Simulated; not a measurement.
Species: C$_{2}$H$_{2}$, charge -1, doublet. C2H2- (parent SMILES C#C, doublet).
B3LYP-D3(BJ)/def2-TZVP minimum from the program:
```
C
C 1 1.2846
H 1 1.1104 2 131.55
H 2 1.1104 1 131.55 3 0.00
```
Charge -1, spin multiplicity 2. This is the cis-bent acetylene anion. It lies above linear neutral acetylene plus a free electron, so it is not a stable anion, and a finite basis helps to hold the extra electron.

Total energies in aug-cc-pVDZ, 11 correlated electrons, 2 frozen orbitals. Radicals and triplets start from unrestricted determinants; spin-orbit coupling is neglected. Cores are frozen in correlated methods. No relativity. The UHF reference of C2H2- (parent SMILES C#C, doublet) is spin-contaminated (<S^2> up to 0.05 over the pure value in the sets run). The spin of C2H2- (parent SMILES C#C, doublet) was assumed, and the state is the lowest solution found for it.

```
method    program  energy (Eh)  minus CCSDT(Q) (mEh)
--------  -------  -----------  --------------------
HF        unnamed    -76.74698                316.68
MP2       unnamed    -77.02734                 36.32
CCSD      unnamed    -77.04652                 17.15
CCSD(T)   unnamed    -77.06159                  2.07
CCSDT(Q)  unnamed    -77.06366                  0.00
```
